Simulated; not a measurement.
Rock-salt SrSe was calculated with HSE06-D3(BJ) (plane waves, PAW).

The input as run:

Input:
```yaml
crystal:
  lattice:
    - [0.0, 3.1273698965, 3.1273698965]
    - [3.1273698965, 0.0, 3.1273698965]
    - [3.1273698965, 3.1273698965, 0.0]
  atoms:
    - { symbol: Sr, position: [0.0, 0.0, 0.0] }
    - { symbol: Se, position: [0.5, 0.5, 0.5] }
basis:
  ecutwfc: 460
  ecutrho_ratio: 4
  xc_grid: 2
kpoints:
  mp_grid: { grid: [8, 8, 8] }
hamiltonian:
  xc: hse06
  dispersion: d3bj
  pseudopotentials: { kind: paw }
scf:
  occupations: { method: fermi_dirac, width: 0.01 }
  convergence: { dr2_threshold: 0.0000000002 }
output:
  forces: true
  stress: true
  eigenvalues: true
```

Output (set-up and result lines):

```
WARN output.stress: scf.exx.energy_threshold = 1e-6 eV is looser than the 2e-8 eV advised for a stress under a hybrid functional (1e-8 eV for each atom of the …
Crystal: 2 atoms, lattice volume = 61.174 Å³
Basis set: ecut = 460 eV, 1363 PW (Γ), exchange–correlation on 64×64×64 points (8 copies of the dense FFT grid, shifted against one another)
Bands: 17, of which v1, the nominal top of the filled ones, is band 13 counted from 1 (12 counted from 0)
Symmetry: 48 space group operations
Space group: Fm-3m (ITA 225), of the structure as read, at distance tolerance 3.9e-5 Å
k-points: 29 of 512
SCF iter   1: F=—  HF=-9018.340744 eV  |F-HF|=—  |Δ(HF+E_count)|=         —  Δρ=9.33e-4  dr2=7.28e-4
SCF iter   2: F=-9018.340850 eV  HF=-9018.340902 eV  |F-HF|=5.15e-5  |Δ(HF+E_count)|=   1.57e-4  Δρ=4.52e-4  dr2=9.21e-5
Crystal: 2 atoms, lattice volume = 61.174 Å³
Initial density: handed on by an earlier stage of this run
  ...
Crystal: 2 atoms, lattice volume = 61.174 Å³
SCF iter   5: F=—  HF=-9022.690305 eV  |F-HF|=—  |Δ(HF+E_count)|=   9.07e-9  Δρ=4.76e-7  dr2=2.39e-10
SCF iter   6: F=-9022.690305 eV  HF=-9022.690305 eV  |F-HF|=1.13e-10  |Δ(HF+E_count)|=   1.59e-9  Δρ=4.33e-7  dr2=1.43e-10
SCF 3 converged in 6 iterations: F = -9022.690305 eV  dr2 = 1.43e-10
Free energy (F): -9022.690305 eV
Internal energy: -9022.690305 eV  (E = F + TS)
E sigma→0 (E₀):  -9022.690305 eV
Fermi energy:    7.528015 eV
--- Forces (eV/Å), atoms counted from 1 ---
  atom   1  Sr    -0.00000000     0.00000000    -0.00000000
  atom   2  Se    -0.00000000     0.00000000    -0.00000000
--- Stress (GPa, compression-positive) ---
       -2.082156       0.000000       0.000000
        0.000000      -2.082156       0.000000
        0.000000      -0.000000      -2.082156
  P = ⅓ Tr σ = -2.0822 GPa (-20.822 kbar)
```

The cell is one volume of an energy–volume scan, off the minimum.

The PAW data were made under PBE.

It cost very roughly 3 core-minutes of CPU time.

The program is an electronic-structure code.
